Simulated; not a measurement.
Mulliken charges of `[CH2]C(F)F` radical from PBE/def2-TZVPP (PBE0-D4/def2-TZVP geometry).

| atom | x (Å) | y (Å) | z (Å) | charge (e) |
| --- | --- | --- | --- | --- |
| C1 | -0.468 | 0.743 | -0.025 | -0.213 |
| C2 | 0.349 | -0.483 | -0.010 | 0.257 |
| F3 | 0.500 | -0.944 | 1.263 | -0.166 |
| F4 | -0.246 | -1.466 | -0.739 | -0.166 |
| H5 | -1.057 | 0.978 | -0.900 | 0.116 |
| H6 | -0.376 | 1.452 | 0.785 | 0.115 |
| H7 | 1.360 | -0.347 | -0.421 | 0.057 |

Task: By hand: the dipole of these point charges (1 e Å = 4.8032 D).

Result: Σ q r = (0.059, 0.378, -0.122) e Å, of length 0.402 e Å = 1.93 D.

Task: How does the dipole of the full density compare? (An estimate is asked.)

Result: Computed: (0.076, 0.400, -0.134) e Å, 2.06 D; the point charges give 0.94 times that, at 2° from its direction.

Point charges leave out the atoms' own dipoles, such as those of lone pairs, and Mulliken's split depends on the basis, so the close match here is no proof of good charges.

Wall-clock times of runs on this molecule (7 atoms): PBE0-D4/def2-TZVPP single point, 2.5 s; PBE0-D4/def2-TZVP relaxation, 14 s; PBE0-D4/def2-TZVP vibrational analysis, 71 s. They ran on 2 threads of AMD EPYC 7R13. The hosts were shared with other jobs. The program was a development build.
